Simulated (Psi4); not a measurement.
# HOF (hypofluorous acid) at wB97X/aug-cc-pVTZ

Aim: the vertical singlet–triplet gap of HOF (hypofluorous acid) at wB97X/aug-cc-pVTZ, from 2 runs. 

The results are computed with Psi4 1.11.

1 further run of the same task is left out (set aside as unsound or not needed).

## Step 1: The molecule

The species is HOF (3 atoms), meant as a singlet with charge 0. SMILES: `OF`. The shape is that of a PBE0-D4/def2-TZVP optimisation.

Bond lengths: O1–F2 1.406 Å, O1–H3 0.969 Å. Angles: F2–O1–H3 99.1°.

## Step 2: A single-point energy at wB97X/aug-cc-pVTZ

Input file calc.py:

```python
import psi4

psi4.set_memory('2200 MB')
psi4.set_num_threads(1)
psi4.set_output_file('run.log', False)

geom = psi4.geometry("""
0 1
O      0.430590    -0.210340     0.216330
F     -0.221910     1.014620    -0.010980
H     -0.208690    -0.804280    -0.205350
units angstrom
symmetry c1
""")

psi4.set_options({
    'basis': 'aug-cc-pVTZ',
    'puream': True,
    'e_convergence': 1e-09,
    'd_convergence': 1e-08,
    'scf_type': 'pk',
    'dft_radial_points': 99,
    'dft_spherical_points': 590,
})

energy_value, wavefunction = psi4.energy('WB97X', return_wfn=True)
print(f'total energy {energy_value:.8f} hartree = {energy_value * 27.211386:.5f} eV')
for k, v in sorted(psi4.core.scalar_variables().items()):
    print(f'{k:45s} {v:18.10f}')
```

Launch:

```bash
$ python calc.py
```

run.log:

```text
[...]
  Running in c1 symmetry.
[...]
  Nuclear repulsion =   34.062701107921029
[...]
  Multiplicity = 1
[...]
  Nalpha       = 9
  Nbeta        = 9
[...]
    Number of basis functions: 115
[...]
   @RKS iter   1:  -175.51926798530206   -4.85169e-01   3.16698e-03 ADIIS/DIIS
[...]
   @RKS iter  11:  -175.56660752314110   -2.25384e-11   6.71130e-09 DIIS
[...]
    Orbital Energies [Eh]
    ---------------------
    Doubly Occupied:
       1A    -24.793596     2A    -19.315718     3A     -1.392617
       4A     -1.104994     5A     -0.693587     6A     -0.622121
       7A     -0.599829     8A     -0.502656     9A     -0.435846
[...]
  @RKS Final Energy:  -175.56660752314110
   => Energetics <=
    Nuclear Repulsion Energy =             34.0627011079210291
    One-Electron Energy =                -310.9927703688670135
    Two-Electron Energy =                 115.2792324174557592
    DFT Exchange-Correlation Energy =     -13.9157706796509100
    Empirical Dispersion Energy =           0.0000000000000000
    VV10 Nonlocal Energy =                  0.0000000000000000
    Total Energy =                       -175.5666075231411014
[...]
 Multipole Moments:
 ------------------------------------------------------------------------------------
     Multipole            Electronic (a.u.)      Nuclear  (a.u.)        Total (a.u.)
 ------------------------------------------------------------------------------------
 L = 1.  Multiply by 2.5417464519 to convert [e a0] to [Debye]
 Dipole X            :         -0.3403994           -0.0741923           -0.4145917
 Dipole Y            :          1.0920806           -1.7197104           -0.6276298
 Dipole Z            :         -0.0000000            0.0000000           -0.0000000
 Magnitude           :                                                    0.7522004
[...]
```

Standard output:

```text
total energy -175.56660752 hartree = -4777.41073 eV
CURRENT ENERGY                                   -175.5666075231
CURRENT REFERENCE ENERGY                         -175.5666075231
DD SOLVATION ENERGY                                 0.0000000000
DFT FUNCTIONAL TOTAL ENERGY                      -175.5666075231
DFT TOTAL ENERGY                                 -175.5666075231
DFT VV10 ENERGY                                     0.0000000000
DFT XC ENERGY                                     -13.9157706797
GRID ELECTRONS ALPHA                                9.0000000162
GRID ELECTRONS BETA                                 9.0000000162
GRID ELECTRONS TOTAL                               18.0000000324
NUCLEAR REPULSION ENERGY                           34.0627011079
ONE-ELECTRON ENERGY                              -310.9927703689
PCM POLARIZATION ENERGY                             0.0000000000
PE ENERGY                                           0.0000000000
SCF ITERATION ENERGY                             -175.5666075231
SCF ITERATIONS                                     11.0000000000
SCF TOTAL ENERGY                                 -175.5666075231
TWO-ELECTRON ENERGY                               115.2792324175
XC GRID RADIAL POINTS                              99.0000000000
XC GRID SPHERICAL POINTS                          590.0000000000
XC GRID TOTAL POINTS                           171955.0000000000
```

Run time: 15 s. Hardware: 1 thread of Intel Xeon Platinum 8488C (Sapphire Rapids), shared host; peak memory 0.92 GiB.

## Step 3: The triplet: energy and forces at U-wB97X/aug-cc-pVTZ

Input file job.py:

```python
import psi4

psi4.set_memory('2200 MB')
psi4.set_num_threads(1)
psi4.core.set_output_file('psi4.out', False)

geom = psi4.geometry("""
0 3
O      0.81369717    -0.39748499     0.40880445
F     -0.41934912     1.91735392    -0.02074919
H     -0.39436694    -1.51986893    -0.38805526
units bohr
symmetry c1
no_reorient
no_com
""")

options = {'basis': 'aug-cc-pVTZ', 'reference': 'uks', 'puream': True, 'e_convergence': 1e-09, 'd_convergence': 1e-08, 'scf_type': 'pk', 'dft_radial_points': 99, 'dft_spherical_points': 590, 'maxiter': 100}
psi4.set_options(options)

result, w = psi4.gradient("wb97x", return_wfn=True)
psi4.oeprop(w, "MAYER_INDICES", "QUADRUPOLE", "MULLIKEN_CHARGES", title="WB97X")
print('gradient / Eh bohr^-1')
print(result.np.round(6))
print(f'energy = {w.energy():.10f} Eh')
```

Launch:

```bash
$ python job.py
```

psi4.out:

```text
[...]
  Running in c1 symmetry.
[...]
  Nuclear repulsion =   34.062701197293578
[...]
  Multiplicity = 3
[...]
  Nalpha       = 10
  Nbeta        = 8
[...]
    Number of basis functions: 115
[...]
   @UKS iter   1:  -175.38215471124940   -3.48056e-01   2.94266e-03 ADIIS/DIIS
[...]
   @UKS iter  14:  -175.42593231652313   -9.12337e-12   3.41207e-09 DIIS
[...]
   @S^2 Observed:                2.009852803E+00
[...]
  @UKS Final Energy:  -175.42593231652313
   => Energetics <=
    Nuclear Repulsion Energy =             34.0627011972935776
    One-Electron Energy =                -311.0129478855302523
    Two-Electron Energy =                 115.4842721331027491
    DFT Exchange-Correlation Energy =     -13.9599577613891626
    Empirical Dispersion Energy =           0.0000000000000000
    VV10 Nonlocal Energy =                  0.0000000000000000
    Total Energy =                       -175.4259323165230740
[...]
  -Total Gradient:
     Atom            X                  Y                   Z
    ------   -----------------  -----------------  -----------------
       1       -0.125948058046     0.239362259037    -0.043552871515
       2        0.127051921520    -0.246399806542     0.043386745686
       3       -0.001094742540     0.007026635856     0.000169992153
[...]
 Multipole Moments:
 ------------------------------------------------------------------------------------
     Multipole            Electronic (a.u.)      Nuclear  (a.u.)        Total (a.u.)
 ------------------------------------------------------------------------------------
 L = 1.  Multiply by 2.5417464519 to convert [e a0] to [Debye]
 Dipole X            :         -2.5872622            2.3410683           -0.2461938
 Dipole Y            :        -13.3213469           12.5564364           -0.7649104
 Dipole Z            :         -2.9174969            2.6956376           -0.2218593
 Magnitude           :                                                    0.8336192
 L = 2.  Multiply by 1.3450342976 to convert [e a0^2] to [Debye ang]
 Quadrupole XX       :        -15.4278812            7.0350331           -8.3928480
 Quadrupole XY       :         10.1671291           -9.2244393            0.9426897
[...]
  Mulliken Charges: (a.u.)
   Center  Symbol    Alpha    Beta     Spin     Total
       1     O     4.68213  3.37796  1.30417 -0.06010
       2     F     4.95668  4.24404  0.71263 -0.20072
       3     H     0.36119  0.37799 -0.01680  0.26082
   Total alpha = 10.00000, Total beta =  8.00000, Total charge = -0.00000
  Mayer Bond Indices:
  Total Bond Index:
  Irrep: 1 Size: 3 x 3
[...]
```

Standard output:

```text
gradient / Eh bohr^-1
[[-1.25948e-01  2.39362e-01 -4.35530e-02]
 [ 1.27052e-01 -2.46400e-01  4.33870e-02]
 [-1.09500e-03  7.02700e-03  1.70000e-04]]
energy = -175.4259323165 Eh
```

It took 40 s on 1 thread of Intel Xeon Platinum 8488C (Sapphire Rapids), shared host; peak memory 0.91 GiB.

## Step 4: Outcome

At wB97X/aug-cc-pVTZ:

```
                                        quantity          value
                           singlet: total energy  -175.56661 Eh
                          singlet: dipole moment         1.91 D
                            singlet: HOMO energy      -11.86 eV
                            singlet: LUMO energy        0.94 eV
                          singlet: HOMO–LUMO gap       12.80 eV
                           triplet: total energy  -175.42593 Eh
                          triplet: dipole moment         2.12 D
     triplet: HOMO energy (highest over α and β)       -7.93 eV
      triplet: LUMO energy (lowest over α and β)       -2.33 eV
                                   triplet: ⟨S²⟩          2.010
               triplet: largest force on an atom    14.429 eV/Å
vertical energy of the triplet above the singlet       3.828 eV
```

**Reading.** At this shape the triplet lies 3.83 eV (369 kJ/mol) above the singlet. Mulliken charges (triplet) run from -0.20 on F2 to +0.26 on H3; in a basis this large or diffuse they mean little.
